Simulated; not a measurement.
H$_{2}$, closed-shell singlet (the spin of the measured ground state), most abundant isotopes (1.0078 and 1.0078 u). Constants from fifth-degree fits in 1/R to seven points on the lowest solution found; no spin–orbit coupling, no relativity up to Kr; ω_e x_e and α_e move by some per cent with the fit.

The values were computed with Gaussian orbitals.

Total energies (hartree; each atom in its lowest state at that level) and vibrational constants (cm⁻¹):

| level | E(H2) at r_e | E(H) | ω_e | ω_e x_e |
|---|---|---|---|---|
| PBE/def2-TZVPP | -1.166152 | -0.499616 | 4317 | 120 |
| B3LYP/def2-TZVPP | -1.180005 | -0.502154 | 4420 | 120 |
| wB97M-V/def2-TZVPP | -1.161343 | -0.494111 | 4452 | 120 |
| CCSD(T)/def2-QZVPP | -1.173870 | -0.499983 | 4401 | 120 |

Q: Work out D_e and D₀ in eV.

A: 
D_e = E(H) + E(H) − E(molecule), times 27.2114 eV; D₀ = D_e − (ω_e/2 − ω_e x_e/4)/8065.54.
- PBE/def2-TZVPP: D_e = 4.542, zero point 0.264, D₀ = 4.278 eV, -0.20 eV from the measured value
- B3LYP/def2-TZVPP: D_e = 4.781, zero point 0.270, D₀ = 4.511 eV, 0.03 eV from the measured value
- wB97M-V/def2-TZVPP: D_e = 4.711, zero point 0.272, D₀ = 4.438 eV, -0.04 eV from the measured value
- CCSD(T)/def2-QZVPP: D_e = 4.732, zero point 0.269, D₀ = 4.463 eV, -0.01 eV from the measured value
Measured D₀ = 4.477 eV [from 0 K enthalpies of formation in NIST CCCBDB]. Spin–orbit coupling plays no part here: neither the H atom (²S) nor singlet H₂ has a first-order term.
